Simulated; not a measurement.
Compare A (`C=C1CC1F`) with its isomer B (`CC1(F)C=C1`).

Calculated with an electronic-structure code (gas phase, PBE0-D4/def2-TZVP geometries, no zero-point term in ΔE). CCSD(T)/CBS is the MP2 limit (def2-TZVPP, def2-QZVPP) plus CCSD(T) − MP2 in def2-TZVPP, frozen cores. DFT in def2-TZVPP. B3LYP here is the variant with VWN-RPA as its local correlation; programs differ in this.

(1) Which isomer does CCSD(T)/CBS put lower? Give the gap. (Best estimate.)

(2) Give E(B) − E(A) in kJ/mol with CCSD(T)/def2-TZVPP, BLYP-D4, PBE0-D4, r2SCAN-D4, B3LYP, CCSD(T)/def2-SVP, HF/def2-TZVPP. (Best estimate.)

(3) Does the order hold for the free energy at 298.15 K (harmonic terms from PBE0-D4)? (Best estimate.)

Largest T1 diagnostic: 0.011.

Results:

(1) Computed: A, by 9.3 kJ/mol.

(2) The program gave: CCSD(T)/def2-TZVPP 12.9, BLYP-D4 19.2, PBE0-D4 16.4, r2SCAN-D4 14.7, B3LYP 19.1, CCSD(T)/def2-SVP 13.1, HF/def2-TZVPP 16.5. None reverses the order clearly.

(3) The calculation gave: Yes: G(B) − G(A) = +6.6 kJ/mol.

In def2-TZVPP, CCSD(T) changes the Hartree–Fock value by −3.6 kJ/mol (the triples alone add −0.9 kJ/mol) and MP2 changes it by −10.3 kJ/mol. At CCSD(T), def2-SVP lies +3.9 kJ/mol from the extrapolated value and def2-TZVPP +3.6 kJ/mol.

Wall times of runs on species here (10 atoms): BLYP-D4/def2-TZVPP single point (2 runs), 2.9 to 3.5 s each; PBE0-D4/def2-TZVP vibrational analysis (2 runs), 3.4 to 4.7 min each. They ran on 2 threads of Arm Neoverse V1 or Intel Xeon Platinum 8259CL. The hosts were shared, and the program was a development build.
